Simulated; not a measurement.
A nudged elastic band was laid between two geometries of BH3N (5 atoms, charge 0, multiplicity 2).

Computed with UKS PBE-D4/def2-SVP.

```
movable images  : 5
climbing image  : yes
spring          : 5.0 eV/Å²
optimiser       : quadratic models (default)
start path      : through a guess of the saddle point
force threshold : 0.05 eV/Å
iteration limit : 60
end points      : relaxed
```

First end point:

```xyz
5
Properties=species:S:1:pos:R:3
B 0.705 -0.361 0.519
N -0.172 0.402 -0.233
H 0.580 -1.547 0.755
H -1.025 0.033 -0.670
H -0.038 1.399 -0.413
```

Last end point:

```xyz
5
Properties=species:S:1:pos:R:3
B 0.449 0.037 1.503
N -0.045 0.024 -0.104
H 0.405 -0.847 -0.446
H -1.065 -0.083 -0.284
H 0.306 0.794 -0.711
```

Problem. What changes between the two ends?

Solution. Bonds broken: B1–H3. Bonds formed: N2–H3.

Problem. Give the energies along the band, and the barrier.

Solution. The forces met the threshold. The highest image is number 5 of 0 to 6, 4.00 eV above the first end and 0.43 eV above the last; the last end lies 3.57 eV above the first. Neighbouring images differ by up to 1.4 eV, so the band resolves the path poorly. A vibrational analysis at the climbing image gives one clearly imaginary mode, 1470i cm⁻¹: a first-order saddle point.

```
image  path coordinate (Å)  energy (eV)  B1–H3 (Å)  N2–H3 (Å)
    0                 0.00         0.00       1.22       2.31
    1                 0.32         0.18       1.21       2.20
    2                 0.65         0.74       1.21       2.04
    3                 0.97         1.78       1.23       1.80
    4                 1.30         3.21       1.35       1.50
    5                 1.62         4.00       1.54       1.18
    6                 2.19         3.57       2.14       1.04
```

Problem. What is the geometry of the highest image?

Solution. 
```xyz
5
Properties=species:S:1:pos:R:3:forces:R:3
B 0.519 -0.168 1.256 0.00 0.00 -0.01
N -0.055 0.160 -0.128 0.01 0.00 0.01
H 0.397 -0.931 -0.082 0.00 0.00 0.00
H -1.027 -0.123 -0.351 0.00 0.00 0.00
H 0.215 0.988 -0.736 0.00 0.00 0.00
```

Run time: 29 s on 1 thread of Intel(R) Xeon(R) 6975P-C (Granite Rapids) (shared host), peak memory 0.11 GiB.
